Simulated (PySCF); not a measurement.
Isomers of [C4H10P]+.

All values: PBE0/pcSseg-1 (PySCF) at GFN2-xTB geometries, gas phase, one conformer each.

Question: Rank by the lowest Hirshfeld charge on any atom, highest value first.
A. `[C@H]1(C)[PH2+][C@H]1C`
B. `[CH3:1]/[CH:2]=[CH:3]\[PH2+:4][CH3:5]` (charge +1) with C2–C3–P4–C5 -80°
C. `[CH3:1][C@@H:2]1[CH2:3][CH2:4][PH2+:5]1` (charge +1) with C1–C2–C3–C4 -138°, C2–C3–C4–P5 17°, C3–C4–P5–C2 -14°, C1–C2–P5–C4 135°

Answer: A (-0.089 e), C (-0.100 e), B (-0.112 e).

Question: Rank by the highest IAO charge on any atom, highest value first.
A. `C[P+]1(C)CC1`
B. `C[C@@H]1[PH2+][C@@H]1C`
C. `[CH3:1][PH+:2]1[CH2:3][CH2:4][CH2:5]1` (charge +1) with C1–P2–C3–C4 -132°, P2–C3–C4–C5 15°, C3–C4–C5–P2 -15°, C1–P2–C5–C4 132°
D. `[CH3:1][C@@H:2]1[CH2:3][CH2:4][PH2+:5]1` (charge +1) with C1–C2–C3–C4 -138°, C2–C3–C4–P5 17°, C3–C4–P5–C2 -14°, C1–C2–P5–C4 135°
E. `[CH3:1][CH2:2][C@H:3]1[CH2:4][PH2+:5]1` (charge +1) with C1–C2–C3–C4 -57°
F. `[CH3:1]/[CH:2]=[CH:3]\[PH2+:4][CH3:5]` (charge +1) with C2–C3–P4–C5 -80°

Answer: A (+1.106 e), C (+1.038 e), F (+0.930 e), D (+0.853 e), E (+0.746 e), B (+0.426 e).

Question: Rank by the highest Hirshfeld charge on any atom, lowest value first.
A. `C[P+]1(C)CC1`
B. `[CH3:1][PH+:2]1[CH2:3][CH2:4][CH2:5]1` (charge +1) with C1–P2–C3–C4 -132°, P2–C3–C4–C5 15°, C3–C4–C5–P2 -15°, C1–P2–C5–C4 132°
C. `[CH3:1][CH2:2][C@H:3]1[CH2:4][PH2+:5]1` (charge +1) with C1–C2–C3–C4 -57°
D. `[CH3:1]/[CH:2]=[CH:3]\[PH2+:4][CH3:5]` (charge +1) with C2–C3–P4–C5 -80°
E. `C[C@@H]1[PH2+][C@@H]1C`

Answer: E (+0.326 e), C (+0.442 e), A (+0.468 e), D (+0.479 e), B (+0.494 e).

All values together:

| SMILES | HOMO (eV) | LUMO (eV) | lowest IAO charge (e) | highest IAO charge (e) | lowest Hirshfeld charge (e) | highest Hirshfeld charge (e) |
| --- | --- | --- | --- | --- | --- | --- |
| C/C=C\[PH2+]C | -12.75 | -5.73 | -0.639 (C) | +0.930 (P) | -0.112 (C) | +0.479 (P) |
| C=C[PH+](C)C | -13.20 | -5.52 | -0.643 (C) | +1.092 (P) | -0.117 (C) | +0.488 (P) |
| C[P+]1(C)CC1 | -13.63 | -4.49 | -0.625 (C) | +1.106 (P) | -0.106 (C) | +0.468 (P) |
| C[C@@H]1CC[PH2+]1 | -14.20 | -5.68 | -0.446 (C) | +0.853 (P) | -0.100 (C) | +0.484 (P) |
| CC[C@H]1C[PH2+]1 | -13.89 | -5.90 | -0.431 (C) | +0.746 (P) | -0.106 (C) | +0.442 (P) |
| C[PH+]1CCC1 | -14.32 | -4.93 | -0.640 (C) | +1.038 (P) | -0.111 (C) | +0.494 (P) |
| C[C@@H]1[PH2+][C@@H]1C | -13.33 | -7.07 | -0.439 (C) | +0.426 (P) | -0.089 (C) | +0.326 (P) |

Conformers: `[CH3:1]/[CH:2]=[CH:3]\[PH2+:4][CH3:5]` (charge +1) with C2–C3–P4–C5 -80°; `[CH2:1]=[CH:2][PH+:3]([CH3:4])[CH3:5]` (charge +1) with C1–C2–P3–C4 -119°; `[CH3:1][C@@H:2]1[CH2:3][CH2:4][PH2+:5]1` (charge +1) with C1–C2–C3–C4 -138°, C2–C3–C4–P5 17°, C3–C4–P5–C2 -14°, C1–C2–P5–C4 135°; `[CH3:1][CH2:2][C@H:3]1[CH2:4][PH2+:5]1` (charge +1) with C1–C2–C3–C4 -57°; `[CH3:1][PH+:2]1[CH2:3][CH2:4][CH2:5]1` (charge +1) with C1–P2–C3–C4 -132°, P2–C3–C4–C5 15°, C3–C4–C5–P2 -15°, C1–P2–C5–C4 132°.

Time and hardware: 7 timed runs behind this (PBE0/pcSseg-1 NMR shielding; inputs of 15 atoms) took 14 to 55 s of wall time each (median 19 s), on one thread of various Arm Neoverse and Intel Xeon processors (where recorded). Some hosts were shared, so the times are rough.
